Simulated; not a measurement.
# Nudged elastic band run: AlFH2O

input.yaml

```yaml
crystal:
  periodic: [false, false, false]
  atoms:
    - { symbol: Al, position_ang: [0.308754, -0.09656, 0.222046] }
    - { symbol: H, position_ang: [0.270532, -0.102646, 1.789426] }
    - { symbol: F, position_ang: [1.765564, 0.14624, -0.539005] }
    - { symbol: O, position_ang: [-1.029574, -0.319766, -0.789415] }
    - { symbol: H, position_ang: [-1.944878, -0.473968, -0.543653] }
basis:
  gaussian: { orbitals: def2-SVP }
hamiltonian:
  xc: b3lyp
neb:
  order_check: false
  images: 5
  f_tol: 0.03
  max_iterations: 60
  final_atoms:
    - { symbol: Al, position_ang: [-0.85389868, -0.31358737, 0.91289623] }
    - { symbol: H, position_ang: [1.86714834, 0.171351, 1.12368858] }
    - { symbol: F, position_ang: [1.87478849, 0.17482122, 0.19291942] }
    - { symbol: O, position_ang: [-1.59738689, -0.41778421, -0.59599226] }
    - { symbol: H, position_ang: [-1.92025326, -0.46150064, -1.49411297] }
  initial_path:
    images:
      - { positions_ang: [[0.308754, -0.09656, 0.222046], [0.270532, -0.102646, 1.789426], [1.765564, 0.14624, -0.539005], [-1.029574, -0.319766, -0.789415], [-1.944878, -0.473968, -0.543653]] }
      - { positions_ang: [[0.20682223, -0.06537802, 0.14659992], [0.54374249, -0.05901552, 1.65275535], [1.79623622, 0.09104594, -0.23961573], [-1.19554103, -0.21677052, -0.8306622], [-1.98086191, -0.59658188, -0.58967833]] }
      - { positions_ang: [[0.10489046, -0.03419604, 0.07115384], [0.81695299, -0.01538504, 1.51608469], [1.82690844, 0.03585187, 0.05977354], [-1.36150806, -0.11377503, -0.8719094], [-2.01684582, -0.71919575, -0.63570367]] }
      - { positions_ang: [[0.00295868, -0.00301406, -0.00429224], [1.09016348, 0.02824543, 1.37941404], [1.85758066, -0.01934219, 0.35916281], [-1.52747509, -0.01077955, -0.9131566], [-2.05282973, -0.84180963, -0.681729]] }
      - { positions_ang: [[-0.28266044, -0.1065385, 0.30143725], [1.34915843, 0.07594729, 1.29417222], [1.8633166, 0.04537894, 0.30374835], [-1.55077902, -0.14644777, -0.80743516], [-2.00863757, -0.71503997, -0.95252366]] }
      - { positions_ang: [[-0.56827956, -0.21006293, 0.60716674], [1.60815339, 0.12364915, 1.2089304], [1.86905255, 0.11010008, 0.24833389], [-1.57408296, -0.28211599, -0.70171371], [-1.96444542, -0.5882703, -1.22331832]] }
      - { positions_ang: [[-0.85389868, -0.31358737, 0.91289623], [1.86714834, 0.171351, 1.12368858], [1.87478849, 0.17482122, 0.19291942], [-1.59738689, -0.41778421, -0.59599226], [-1.92025326, -0.46150064, -1.49411297]] }
```

Command:

```bash
$ dft run input.yaml --threads 1 --pin off --max-ram 2048MiB --backend cpu --events-out ev --progress --plain --runs-dir out
```

Output, in part (warnings, iteration lines):

```
NEB end point (image 0): max|allowed force component| = 3.391e-3 eV/Å (the criterion of neb.relax_end_points is 1.000e-2)
NEB end point (image 6): max|allowed force component| = 2.800e-2 eV/Å (the criterion of neb.relax_end_points is 1.000e-2)
NEB iter   1: max|band force component| = 2.206e1 eV/Å  barrier→ = 5.5670 eV  barrier← = 3.1400 eV  Δτ_max = 0.1977 Å  (157 SCF iters)
NEB iter   2: max|band force component| = 1.615e0 eV/Å  barrier→ = 3.5433 eV  barrier← = 1.1164 eV  Δτ_max = 0.1984 Å  (138 SCF iters)
NEB iter   3: max|band force component| = 1.079e0 eV/Å  barrier→ = 3.0685 eV  barrier← = 0.6416 eV  Δτ_max = 0.2000 Å  (137 SCF iters)
NEB iter   4: max|band force component| = 1.020e0 eV/Å  barrier→ = 2.9594 eV  barrier← = 0.5325 eV  Δτ_max = 0.0990 Å  (140 SCF iters)
NEB iter   5: max|band force component| = 5.558e-1 eV/Å  barrier→ = 2.8885 eV  barrier← = 0.4616 eV  Δτ_max = 0.0979 Å  (132 SCF iters)
NEB iter   6: max|band force component| = 9.302e-1 eV/Å  barrier→ = 2.9801 eV  barrier← = 0.5532 eV  Δτ_max = 0.0510 Å  (134 SCF iters)
NEB iter   7: max|band force component| = 7.503e-1 eV/Å  barrier→ = 2.9397 eV  barrier← = 0.5128 eV  Δτ_max = 0.0504 Å  (115 SCF iters)
NEB iter   8: max|band force component| = 1.468e0 eV/Å  barrier→ = 2.8554 eV  barrier← = 0.4285 eV  CI = image 3  Δτ_max = 0.0988 Å  (117 SCF iters)
NEB iter   9: max|band force component| = 7.188e-1 eV/Å  barrier→ = 3.1376 eV  barrier← = 0.7107 eV  CI = image 3  Δτ_max = 0.0583 Å  (125 SCF iters)
NEB iter  10: max|band force component| = 2.846e-1 eV/Å  barrier→ = 3.1678 eV  barrier← = 0.7409 eV  CI = image 3  Δτ_max = 0.2000 Å  (120 SCF iters)
NEB iter  11: max|band force component| = 4.323e-1 eV/Å  barrier→ = 3.1675 eV  barrier← = 0.7406 eV  CI = image 3  Δτ_max = 0.1051 Å  (120 SCF iters)
NEB iter  12: max|band force component| = 1.694e-1 eV/Å  barrier→ = 3.1669 eV  barrier← = 0.7400 eV  CI = image 3  Δτ_max = 0.2000 Å  (122 SCF iters)
NEB iter  13: max|band force component| = 2.562e-1 eV/Å  barrier→ = 3.1667 eV  barrier← = 0.7398 eV  CI = image 3  Δτ_max = 0.0999 Å  (121 SCF iters)
NEB iter  14: max|band force component| = 4.434e-1 eV/Å  barrier→ = 3.1666 eV  barrier← = 0.7397 eV  CI = image 3  Δτ_max = 0.0501 Å  (122 SCF iters)
NEB iter  15: max|band force component| = 1.681e-1 eV/Å  barrier→ = 3.1665 eV  barrier← = 0.7396 eV  CI = image 3  Δτ_max = 0.0969 Å  (114 SCF iters)
NEB iter  16: max|band force component| = 1.882e-1 eV/Å  barrier→ = 3.1664 eV  barrier← = 0.7395 eV  CI = image 3  Δτ_max = 0.0487 Å  (118 SCF iters)
NEB iter  17: max|band force component| = 1.452e-1 eV/Å  barrier→ = 3.1664 eV  barrier← = 0.7395 eV  CI = image 3  Δτ_max = 0.1053 Å  (105 SCF iters)
NEB iter  18: max|band force component| = 1.825e-1 eV/Å  barrier→ = 3.1664 eV  barrier← = 0.7395 eV  CI = image 3  Δτ_max = 0.2000 Å  (104 SCF iters)
NEB iter  19: max|band force component| = 3.318e-1 eV/Å  barrier→ = 3.1664 eV  barrier← = 0.7395 eV  CI = image 3  Δτ_max = 0.1007 Å  (102 SCF iters)
NEB iter  20: max|band force component| = 4.150e-1 eV/Å  barrier→ = 3.1664 eV  barrier← = 0.7395 eV  CI = image 3  Δτ_max = 0.2000 Å  (96 SCF iters)
NEB iter  21: max|band force component| = 8.647e-1 eV/Å  barrier→ = 3.1664 eV  barrier← = 0.7395 eV  CI = image 3  Δτ_max = 0.0999 Å  (100 SCF iters)
NEB iter  22: max|band force component| = 8.256e-1 eV/Å  barrier→ = 3.1664 eV  barrier← = 0.7395 eV  CI = image 3  Δτ_max = 0.2000 Å  (96 SCF iters)
NEB iter  23: max|band force component| = 4.937e-1 eV/Å  barrier→ = 3.1664 eV  barrier← = 0.7395 eV  CI = image 3  Δτ_max = 0.1914 Å  (94 SCF iters)
NEB iter  24: max|band force component| = 5.774e-1 eV/Å  barrier→ = 3.1664 eV  barrier← = 0.7395 eV  CI = image 3  Δτ_max = 0.0683 Å  (92 SCF iters)
NEB iter  25: max|band force component| = 2.986e-1 eV/Å  barrier→ = 3.1664 eV  barrier← = 0.7395 eV  CI = image 3  Δτ_max = 0.0617 Å  (88 SCF iters)
NEB iter  26: max|band force component| = 1.536e-1 eV/Å  barrier→ = 3.1664 eV  barrier← = 0.7395 eV  CI = image 3  Δτ_max = 0.0426 Å  (88 SCF iters)
NEB iter  27: max|band force component| = 7.083e-2 eV/Å  barrier→ = 3.1664 eV  barrier← = 0.7395 eV  CI = image 3  Δτ_max = 0.0371 Å  (87 SCF iters)
NEB iter  28: max|band force component| = 1.719e-1 eV/Å  barrier→ = 3.1664 eV  barrier← = 0.7395 eV  CI = image 3  Δτ_max = 0.0184 Å  (85 SCF iters)
NEB iter  29: max|band force component| = 1.702e-1 eV/Å  barrier→ = 3.1664 eV  barrier← = 0.7395 eV  CI = image 3  Δτ_max = 0.0319 Å  (86 SCF iters)
NEB iter  30: max|band force component| = 1.905e-1 eV/Å  barrier→ = 3.1664 eV  barrier← = 0.7395 eV  CI = image 3  Δτ_max = 0.0750 Å  (83 SCF iters)
NEB iter  31: max|band force component| = 1.429e-1 eV/Å  barrier→ = 3.1664 eV  barrier← = 0.7395 eV  CI = image 3  Δτ_max = 0.0726 Å  (86 SCF iters)
NEB iter  32: max|band force component| = 9.544e-2 eV/Å  barrier→ = 3.1664 eV  barrier← = 0.7395 eV  CI = image 3  Δτ_max = 0.0719 Å  (85 SCF iters)
NEB iter  33: max|band force component| = 1.877e-1 eV/Å  barrier→ = 3.1664 eV  barrier← = 0.7395 eV  CI = image 3  Δτ_max = 0.0739 Å  (84 SCF iters)
NEB iter  34: max|band force component| = 1.348e-1 eV/Å  barrier→ = 3.1664 eV  barrier← = 0.7395 eV  CI = image 3  Δτ_max = 0.1430 Å  (82 SCF iters)
NEB iter  35: max|band force component| = 3.977e-1 eV/Å  barrier→ = 3.1664 eV  barrier← = 0.7395 eV  CI = image 3  Δτ_max = 0.0571 Å  (89 SCF iters)
NEB iter  36: max|band force component| = 3.832e-1 eV/Å  barrier→ = 3.1664 eV  barrier← = 0.7395 eV  CI = image 3  Δτ_max = 0.1480 Å  (81 SCF iters)
NEB iter  37: max|band force component| = 8.535e-2 eV/Å  barrier→ = 3.1664 eV  barrier← = 0.7395 eV  CI = image 3  Δτ_max = 0.1896 Å  (87 SCF iters)
NEB iter  38: max|band force component| = 8.798e-1 eV/Å  barrier→ = 3.1664 eV  barrier← = 0.7395 eV  CI = image 3  Δτ_max = 0.1001 Å  (94 SCF iters)
NEB iter  39: max|band force component| = 3.970e-1 eV/Å  barrier→ = 3.1664 eV  barrier← = 0.7395 eV  CI = image 3  Δτ_max = 0.1917 Å  (86 SCF iters)
NEB iter  40: max|band force component| = 1.047e0 eV/Å  barrier→ = 3.1664 eV  barrier← = 0.7395 eV  CI = image 3  Δτ_max = 0.1003 Å  (91 SCF iters)
NEB iter  41: max|band force component| = 6.528e-1 eV/Å  barrier→ = 3.1664 eV  barrier← = 0.7395 eV  CI = image 3  Δτ_max = 0.1424 Å  (85 SCF iters)
NEB iter  42: max|band force component| = 2.069e-1 eV/Å  barrier→ = 3.1664 eV  barrier← = 0.7395 eV  CI = image 3  Δτ_max = 0.1940 Å  (88 SCF iters)
NEB iter  43: max|band force component| = 4.725e-1 eV/Å  barrier→ = 3.1664 eV  barrier← = 0.7395 eV  CI = image 3  Δτ_max = 0.1017 Å  (87 SCF iters)
NEB iter  44: max|band force component| = 1.410e-1 eV/Å  barrier→ = 3.1664 eV  barrier← = 0.7395 eV  CI = image 3  Δτ_max = 0.2000 Å  (88 SCF iters)
NEB iter  45: max|band force component| = 2.710e-1 eV/Å  barrier→ = 3.1664 eV  barrier← = 0.7395 eV  CI = image 3  Δτ_max = 0.0575 Å  (94 SCF iters)
NEB iter  46: max|band force component| = 1.180e-1 eV/Å  barrier→ = 3.1664 eV  barrier← = 0.7395 eV  CI = image 3  Δτ_max = 0.0887 Å  (81 SCF iters)
NEB iter  47: max|band force component| = 4.327e-1 eV/Å  barrier→ = 3.1664 eV  barrier← = 0.7395 eV  CI = image 3  Δτ_max = 0.0437 Å  (87 SCF iters)
NEB iter  48: max|band force component| = 1.277e-1 eV/Å  barrier→ = 3.1664 eV  barrier← = 0.7395 eV  CI = image 3  Δτ_max = 0.0802 Å  (86 SCF iters)
NEB iter  49: max|band force component| = 1.171e-1 eV/Å  barrier→ = 3.1664 eV  barrier← = 0.7395 eV  CI = image 3  Δτ_max = 0.0872 Å  (86 SCF iters)
NEB iter  50: max|band force component| = 5.719e-2 eV/Å  barrier→ = 3.1664 eV  barrier← = 0.7395 eV  CI = image 3  Δτ_max = 0.1691 Å  (84 SCF iters)
NEB iter  51: max|band force component| = 3.776e-1 eV/Å  barrier→ = 3.1664 eV  barrier← = 0.7395 eV  CI = image 3  Δτ_max = 0.0428 Å  (86 SCF iters)
NEB iter  52: max|band force component| = 4.049e-1 eV/Å  barrier→ = 3.1664 eV  barrier← = 0.7395 eV  CI = image 3  Δτ_max = 0.1664 Å  (85 SCF iters)
NEB iter  53: max|band force component| = 2.997e-1 eV/Å  barrier→ = 3.1664 eV  barrier← = 0.7395 eV  CI = image 3  Δτ_max = 0.1729 Å  (93 SCF iters)
NEB iter  54: max|band force component| = 7.914e-1 eV/Å  barrier→ = 3.1664 eV  barrier← = 0.7395 eV  CI = image 3  Δτ_max = 0.0868 Å  (88 SCF iters)
NEB iter  55: max|band force component| = 4.844e-1 eV/Å  barrier→ = 3.1664 eV  barrier← = 0.7395 eV  CI = image 3  Δτ_max = 0.1385 Å  (86 SCF iters)
NEB iter  56: max|band force component| = 6.448e-1 eV/Å  barrier→ = 3.1664 eV  barrier← = 0.7395 eV  CI = image 3  Δτ_max = 0.0544 Å  (92 SCF iters)
NEB iter  57: max|band force component| = 6.330e-1 eV/Å  barrier→ = 3.1664 eV  barrier← = 0.7395 eV  CI = image 3  Δτ_max = 0.0369 Å  (85 SCF iters)
NEB iter  58: max|band force component| = 6.573e-1 eV/Å  barrier→ = 3.1664 eV  barrier← = 0.7395 eV  CI = image 3  Δτ_max = 0.1823 Å  (78 SCF iters)
NEB iter  59: max|band force component| = 4.260e-1 eV/Å  barrier→ = 3.1664 eV  barrier← = 0.7395 eV  CI = image 3  Δτ_max = 0.1729 Å  (92 SCF iters)
NEB iter  60: max|band force component| = 2.645e-1 eV/Å  barrier→ = 3.1664 eV  barrier← = 0.7395 eV  CI = image 3  Δτ_max = 0.1844 Å  (91 SCF iters)
Error: NEB band did not converge after 60 iterations: max|band force component| = 2.65e-1 eV/Å (threshold 3.0e-2); raise `neb.max_iterations` in a new run, which can start from the last band evaluated (`neb.initial_path`, with `crystal.atoms` and `neb.final_atoms` set to its first and last images), …
```

The run ended unconverged. The band didn't meet its force threshold, so its energies are provisional: the largest band force was still 0.26 eV/Å, and over the last iterations the top stayed at 3.17 eV. The orbitals stay closed-shell, which can raise the energy where a bond breaks towards radicals; this wasn't checked here.

Final band (atoms are numbered from 1 in the order of the input):

```csv
image,path coordinate (Å),energy (kcal/mol),Al1–H2 (Å),Al1–F3 (Å),H2–F3 (Å)
0,0.00,0.0,1.57,1.66,2.78
1,1.35,11.5,1.57,1.68,3.10
2,2.68,1.9,1.56,1.66,2.62
3,4.01,73.0,1.73,1.87,1.24
4,4.46,60.4,2.14,2.22,0.96
5,4.91,57.2,2.51,2.54,0.93
6,5.37,56.0,2.77,2.86,0.93
```

Time of the run: 2.9 min on 1 thread of Intel(R) Xeon(R) 6975P-C (Granite Rapids) (shared host), peak memory 0.12 GiB.
